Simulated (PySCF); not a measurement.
Work out the structure from these simulated measurements.

Formula: C3H4N2O.

- Rotational structure: rotational constants A, B, C: 9.290, 2.462, 1.970 GHz [PBE0-D3(BJ)/def2-SVP]
- XPS: C1s 292.9, C1s 293.1, C1s 295.1, N1s 405.2, N1s 405.9, O1s 540.2 eV [ΔSCF SCAN, pcX-2 on the ionised atom, pcseg-1 elsewhere, spin-free X2C]
- Triplet: lowest triplet excitation (Tamm–Dancoff): 4.29 eV [TDA B3LYP/def2-SVPD]
- 13C NMR: chemical shifts (computed TMS as zero) by class: 159.9 (1 C), 119.6 (1 C), 56.6 (1 C) ppm [GIAO CAM-B3LYP/pcSseg-2]
- 1H NMR: chemical shifts (computed TMS as zero) by class: 8.72 (1 H), 3.80 (3 H) ppm [GIAO CAM-B3LYP/pcSseg-2]
- Couplings: largest of the computed one-bond spin–spin couplings (means over like bonds): 13C–1H +153.7 (×3), 13C–13C +106.7, 15N–1H -61.6, 17O–13C +21.5, 17O–13C +19.6, 15N–13C -18.4, 15N–13C -11.6 Hz [B3LYP/pcJ-1, spin–dipole term left out for some pairs]

Gas-phase values; electronic properties from PySCF, density fitting. Levels stand in brackets. The structure is a single PBE0-D3(BJ)/def2-SVP conformer in the gas phase; no vibrational or solvent corrections. NMR values are class means; diastereotopic atoms form classes of their own.

**Question.** Give a SMILES that accounts for the data.

**Answer.** Numbering: `[H]/[N:4]=[C:3](/[O:2][CH3:1])[C:5]#[N:6]`. Its formula, C3H4N2O, gives 3 degrees of unsaturation: 0 rings and 3 π bonds in the structure found. 3 carbons fall into 3 classes; from least to most shielded: C=N carbon [C3] (159.9 ppm), nitrile carbon [C5] (119.6 ppm), methoxy carbon [C1] (56.6 ppm). Hydrogen classes from least to most shielded: 1 H on a C=N nitrogen, N4 (8.72 ppm), 3 H on a methoxy carbon, C1 (3.80 ppm). The couplings run between: +153.7 Hz, methoxy carbon [C1] and its hydrogen (with 2 like pairs); +106.7 Hz, C=N carbon [C3] and nitrile carbon [C5]; -61.6 Hz, C=N nitrogen [N4] and its hydrogen; +21.5 Hz, oxygen bonded to 2 C [O2] and methoxy carbon [C1]; +19.6 Hz, oxygen bonded to 2 C [O2] and C=N carbon [C3]; -18.4 Hz, nitrile nitrogen [N6] and nitrile carbon [C5]; -11.6 Hz, C=N nitrogen [N4] and C=N carbon [C3]. The core levels belong to: C1s 292.9 eV, nitrile carbon [C5]; C1s 293.1 eV, methoxy carbon [C1]; C1s 295.1 eV, C=N carbon [C3]; N1s 405.2 eV, C=N nitrogen [N4]; N1s 405.9 eV, nitrile nitrogen [N6]; O1s 540.2 eV, oxygen bonded to 2 C [O2]. The hole state at 295.1 eV has ⟨S²⟩ = 0.84 against 0.75, so that value is less sure. The hole state at 292.9 eV has ⟨S²⟩ = 0.83 against 0.75, so that value is less sure. The hole state at 405.9 eV has ⟨S²⟩ = 0.82 against 0.75, so that value is less sure. The optimised geometry has point group Cs and is an asymmetric top. Structure: `[H]/N=C(\C#N)OC`. Computed isomers that give other values at the same levels: `Cc1ncon1` (rotational constant A: 9.678 GHz; this holds for the one conformer computed); `Cc1ncno1` (rotational constant A: 9.773 GHz; this holds for the one conformer computed). The assignments are read from this structure; whether some other isomer fits the data as well wasn't checked.

Conformer computed: `[H]/[N:4]=[C:3](/[O:2][CH3:1])[C:5]#[N:6]`: C1–O2–C3–N4 0°.

Timing: 7 timed runs behind this (inputs of 10 atoms) took 15 to 68 s of wall time each (median 28 s), on one thread of Arm Neoverse V1 (where recorded). Of these: B3LYP/pcJ-1 indirect spin-spin coupling, 22 s; PBE0-D3(BJ)/def2-SVP geometry optimisation (3 runs), 15 to 28 s each; CAM-B3LYP/pcSseg-2 NMR shielding, 36 s; TDDFT B3LYP/def2-SVPD, 68 s. Each time covers all that its run computed. Some hosts were shared, so the times are rough.
